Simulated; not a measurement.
Born–Oppenheimer molecular dynamics of CH$_{6}$Si (8 atoms, charge 0, multiplicity 1). It starts at the highest image of a converged band. Of that band: Neighbouring images differ by up to 1.5 eV, so the band resolves the path poorly. A vibrational analysis at the climbing image gives one clearly imaginary mode, 1189i cm⁻¹: a first-order saddle point.

The calculation used an electronic-structure code, RKS B3LYP-D4/def2-SVP.

* ensemble: NVE (velocity Verlet)
* time step: 0.5 fs
* steps asked: 200
* starting velocities drawn for: 300 K
* seed: 3266

First frame:

```xyz
8
Properties=species:S:1:pos:R:3
Si 0.263 0.015 -0.492
C 1.007 -0.001 1.709
H 0.051 -0.280 2.164
H 1.783 -0.733 1.966
H 1.308 1.017 1.985
H 1.589 -0.008 0.246
H -0.558 1.204 -0.111
H -0.541 -1.214 -0.204
```

What does the run give?

All steps were run.

```json
{
  "steps done": "200",
  "time covered": "100 fs",
  "mean temperature over the second half": "869 K",
  "spread of the potential energy over the second half": "25.5 meV per atom",
  "mean potential energy of the second half above the start": "-55.2 meV per atom"
}
```

The conserved energy stayed within 1.1 meV per atom of its start (net change -0.12 meV per atom), so the integration is sound. The kinetic energy rose, since the run started high on the potential surface and went downhill. It ends in pieces (CH4 + H2Si), so much of that is their flight and rotation, not heat. A run of 0.1 ps of so small a system gives no equilibrium averages. The orbitals stay closed-shell, which can raise the energy where a bond breaks towards radicals; this wasn't checked here.

What happens to the structure?

Between its relaxed ends the band would form C2–H6 and break Si1–C2, Si1–H6. These pairs go: C2–H6 1.58 → 0.98 Å, Si1–C2 2.32 → 4.44 Å, Si1–H6 1.52 → 3.94 Å. In the last frame they stand as after the step (other bonds may differ from the relaxed reactants and products). It ends as CH4 + H2Si. Pairs count as bonded within 1.25 times the sum of covalent radii (0.12 Å more for H–H). Another seed would give other details.

How do temperature and energy run in time?


| time (fs) | T (K) | potential energy less start (eV) | conserved less start (meV/atom) |
| --- | --- | --- | --- |
| 0 | 300 | 0.000 | 0.00 |
| 8 | 233 | 0.053 | 0.21 |
| 16 | 460 | -0.119 | 0.65 |
| 24 | 648 | -0.268 | 0.26 |
| 32 | 1320 | -0.797 | -0.73 |
| 40 | 1258 | -0.751 | -0.91 |
| 48 | 665 | -0.281 | 0.30 |
| 56 | 1277 | -0.763 | -0.71 |
| 64 | 966 | -0.520 | -0.45 |
| 72 | 675 | -0.289 | 0.26 |
| 80 | 931 | -0.490 | -0.02 |
| 88 | 583 | -0.212 | 0.89 |
| 96 | 970 | -0.521 | -0.19 |

Time of the run: 2.5 min on 1 thread of Intel(R) Xeon(R) 6975P-C (Granite Rapids), on a shared host, peak memory 0.12 GiB.
